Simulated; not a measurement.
## Nudged elastic band run: AlClH$_{3}$

input.yaml

```yaml
crystal:
  periodic: [false, false, false]
  atoms:
    - { symbol: Al, position_ang: [0.006631, 0.0, -0.095985] }
    - { symbol: H, position_ang: [0.072134, 0.0, 1.507904] }
    - { symbol: Cl, position_ang: [1.843379, 0.0, -1.152827] }
    - { symbol: H, position_ang: [-1.333517, 0.0, -0.954938] }
    - { symbol: H, position_ang: [-0.008427, 0.0, 3.380847] }
magnetization:
  spin_polarized: true
  initial_magnetization: 1
basis:
  gaussian: { orbitals: def2-SVP }
hamiltonian:
  xc: pbe
  dispersion: d4
neb:
  order_check: false
  images: 5
  f_tol: 0.05
  max_iterations: 60
  spring: { min: 2.0, max: 10.0 }
  final_atoms:
    - { symbol: Al, position_ang: [0.0161423, 0.0, -0.52670535] }
    - { symbol: H, position_ang: [0.02728535, 0.0, 2.73482764] }
    - { symbol: Cl, position_ang: [1.86693753, 0.0, -1.59098204] }
    - { symbol: H, position_ang: [-1.32805244, 0.0, -1.43751025] }
    - { symbol: H, position_ang: [-0.00211273, 0.0, 3.505371] }
  initial_path:
    images:
      - { positions_ang: [[0.006631, 0.0, -0.095985], [0.072134, 0.0, 1.507904], [1.843379, 0.0, -1.152827], [-1.333517, 0.0, -0.954938], [-0.008427, 0.0, 3.380847]] }
      - { positions_ang: [[0.00413978, 0.0, -0.06392901], [0.04875535, 0.0, 1.60866292], [1.87178768, 0.0, -1.14116686], [-1.34003305, 0.0, -0.89585724], [-0.00444976, 0.0, 3.17729119]] }
      - { positions_ang: [[0.00164857, 0.0, -0.03187301], [0.0253767, 0.0, 1.70942183], [1.90019636, 0.0, -1.12950671], [-1.34654911, 0.0, -0.83677649], [-0.00047252, 0.0, 2.97373538]] }
      - { positions_ang: [[-0.00084265, 0.0, 0.00018298], [0.00199805, 0.0, 1.81018075], [1.92860503, 0.0, -1.11784657], [-1.35306516, 0.0, -0.77769573], [0.00350473, 0.0, 2.77017957]] }
      - { positions_ang: [[0.004819, 0.0, -0.17544646], [0.01042715, 0.0, 2.11839638], [1.9080492, 0.0, -1.27555839], [-1.34472759, 0.0, -0.9976339], [0.00163224, 0.0, 3.01524338]] }
      - { positions_ang: [[0.01048065, 0.0, -0.35107591], [0.01885625, 0.0, 2.42661201], [1.88749336, 0.0, -1.43327022], [-1.33639001, 0.0, -1.21757208], [-0.00024025, 0.0, 3.26030719]] }
      - { positions_ang: [[0.0161423, 0.0, -0.52670535], [0.02728535, 0.0, 2.73482764], [1.86693753, 0.0, -1.59098204], [-1.32805244, 0.0, -1.43751025], [-0.00211273, 0.0, 3.505371]] }
```

Run as:

```bash
$ dft run input.yaml --threads 1 --pin off --max-ram 2048MiB --backend cpu --events-out ev --progress --plain --runs-dir out
```

Output, in part (warnings, iteration lines, the closing report on the highest movable image, with atoms numbered from 0):

```
NEB end point (image 0): max|allowed force component| = 5.311e-3 eV/Å (the criterion of neb.relax_end_points is 1.000e-2)
NEB end point (image 6): max|allowed force component| = 6.162e-3 eV/Å (the criterion of neb.relax_end_points is 1.000e-2)
NEB iter   1: max|band force component| = 2.021e0 eV/Å  barrier→ = 0.0048 eV  barrier← = 0.9287 eV  Δτ_max = 0.2000 Å  (236 SCF iters)
NEB iter   2: max|band force component| = 1.243e0 eV/Å  barrier→ = 0.0000 eV  barrier← = 0.9240 eV  Δτ_max = 0.1849 Å  (147 SCF iters)
NEB iter   3: max|band force component| = 8.370e0 eV/Å  barrier→ = 0.0000 eV  barrier← = 0.9240 eV  Δτ_max = 0.0925 Å  (142 SCF iters)
NEB iter   4: max|band force component| = 2.071e0 eV/Å  barrier→ = 0.0000 eV  barrier← = 0.9240 eV  Δτ_max = 0.0660 Å  (140 SCF iters)
NEB iter   5: max|band force component| = 7.524e-1 eV/Å  barrier→ = 0.0000 eV  barrier← = 0.9240 eV  Δτ_max = 0.0276 Å  (131 SCF iters)
NEB iter   6: max|band force component| = 3.498e-1 eV/Å  barrier→ = -0.0410 eV  barrier← = 0.8829 eV  CI = image 1  Δτ_max = 0.0977 Å  (122 SCF iters)
NEB iter   7: max|band force component| = 2.030e-1 eV/Å  barrier→ = -0.0084 eV  barrier← = 0.9156 eV  CI = image 1  Δτ_max = 0.0726 Å  (139 SCF iters)
NEB iter   8: max|band force component| = 8.206e-2 eV/Å  barrier→ = -0.0030 eV  barrier← = 0.9210 eV  CI = image 1  Δτ_max = 0.0337 Å  (138 SCF iters)
NEB iter   9: max|band force component| = 3.427e-2 eV/Å  barrier→ = -0.0018 eV  barrier← = 0.9222 eV  CI = image 1  Δτ_max = 0.0000 Å  (278 SCF iters)
Total energy: -19151.92614963 eV, -703.8203043570 hartree
Atom 0 at     0.002279    -0.000000    -0.075982 Å, force     0.012806     0.000000     0.004370 eV/Å
Atom 1 at     0.063232    -0.000000     1.535296 Å, force    -0.008820    -0.000000     0.037068 eV/Å
Atom 2 at     1.845437     0.000000    -1.122009 Å, force    -0.005938    -0.000000    -0.000370 eV/Å
Atom 3 at    -1.337263     0.000000    -0.935530 Å, force    -0.003273    -0.000000    -0.008158 eV/Å
Atom 4 at     0.006515     0.000000     3.283226 Å, force     0.005225     0.000000    -0.032909 eV/Å
Dipole moment:    -0.195852    -0.000000     0.046988 e Å
```

It converged. The highest image is an end point: on this band no image between the ends rises above it.

Final band (atoms are numbered from 1 in the order of the input):

| image | path coordinate (Å) | energy (eV) | Al1–H2 (Å) | H2–H5 (Å) |
| --- | --- | --- | --- | --- |
| 0 | 0.00 | 0.000 | 1.61 | 1.87 |
| 1 | 0.11 | -0.002 | 1.61 | 1.75 |
| 2 | 0.49 | -0.154 | 1.80 | 1.22 |
| 3 | 0.87 | -0.787 | 2.24 | 0.81 |
| 4 | 1.25 | -0.881 | 2.59 | 0.78 |
| 5 | 1.63 | -0.916 | 2.93 | 0.77 |
| 6 | 2.01 | -0.924 | 3.26 | 0.77 |

Time of the run: 70 s on 1 thread of Arm Neoverse V2, with other jobs on the host, peak memory 0.11 GiB.
